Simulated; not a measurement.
The input, for the program:

```yaml
crystal:
  periodic: [false, false, false]
  atoms:
    - {symbol: Ga, position_ang: [0.000000, 0.000000, 1.613200]}
    - {symbol: C, position_ang: [0.000000, 0.000000, -0.226200]}
    - {symbol: O, position_ang: [0.000000, 0.000000, -1.387000]}
basis:
  gaussian: {orbitals: cc-pVDZ}
magnetization: {spin_polarized: false, initial_magnetization: 1}
correlation: {method: ccsd, electrons: outside_noble_gas}
```

```sh
$ dft run in.yaml --threads 1 --pin off --events-out ev --progress --plain --max-ram 2393MiB
```

Roughly how long does this take on 1 thread of Arm Neoverse V2, shared host, and how much host memory?

4.8 s wall and 0.14 GiB.

```
586 factors; integrals over basis functions are off by at most 1.3e-3 eV
mean field evaluation 1: about -55398.1047 eV, gradient 2.4e1 eV
mean field evaluation 2: about -55398.1624 eV, gradient 2.4e1 eV
mean field evaluation 4: about -55399.5036 eV, gradient 2.6e0 eV
mean field evaluation 8: about -55399.5358 eV, gradient 2.4e-1 eV
mean field evaluation 16: about -55398.5115 eV, gradient 2.2e1 eV
mean field evaluation 32: about -55398.5408 eV, gradient 9.4e0 eV
mean field evaluation 64: about -55396.8569 eV, gradient 2.2e0 eV
mean field evaluation 96: about -55392.5928 eV, gradient 8.8e-1 eV
mean field evaluation 128: about -55384.9646 eV, gradient 3.3e1 eV
mean field evaluation 160: about -55392.6201 eV, gradient 1.2e-2 eV
mean field evaluation 192: about -55396.9065 eV, gradient 2.1e-3 eV
mean field evaluation 224: about -55388.5422 eV, gradient 1.4e0 eV
mean field -55399.53686438 eV, -2035.8954286112 hartree, gradient 6.7e-6 eV, S^2 0.750000; 2 other end points of the search recorded, 0 dependent functions left out
mean field evaluation 256: about -55399.6188 eV, gradient 3.7e-1 eV
mean field evaluation 288: about -55399.5959 eV, gradient 5.9e-1 eV
mean field evaluation 320: about -55397.9917 eV, gradient 8.8e-1 eV
determinant -55399.53686438 eV, -2035.8954286112 hartree, with singles and doubles -55409.18907380 eV, -2036.2501407650 hartree
determinant -55396.90645659 eV, -2035.7987629079 hartree, with singles and doubles -55406.66693699 eV, -2036.1574539466 hartree
16 core orbitals not correlated, not the lowest: weight in the atoms' cores, before any rotation towards them, 0.988 or more for the frozen orbitals, at most 0.007 for the correlated occupied ones
reference -55399.53686438 eV, -2035.8954286112 hartree; 7, 6 occupied and 32, 33 virtual orbitals, 586 factors
second order -9.15257252 eV of doubles, -0.05018785 eV of singles
cycle   1  -9.65280711 eV  change   -6.0e-4 eV  update   1.4e-3
cycle   2  -9.65298955 eV  change   -1.8e-4 eV  update   1.0e-3
cycle   3  -9.65259815 eV  change    3.9e-4 eV  update   5.0e-4
cycle   4  -9.65296703 eV  change   -3.7e-4 eV  update   1.2e-4
cycle   5  -9.65306556 eV  change   -9.9e-5 eV  update   4.0e-5
cycle   6  -9.65309512 eV  change   -3.0e-5 eV  update   1.3e-5
cycle   7  -9.65310566 eV  change   -1.1e-5 eV  update   6.3e-6
Total energy: -55409.18997005 eV, -2036.2501737013 hartree
```
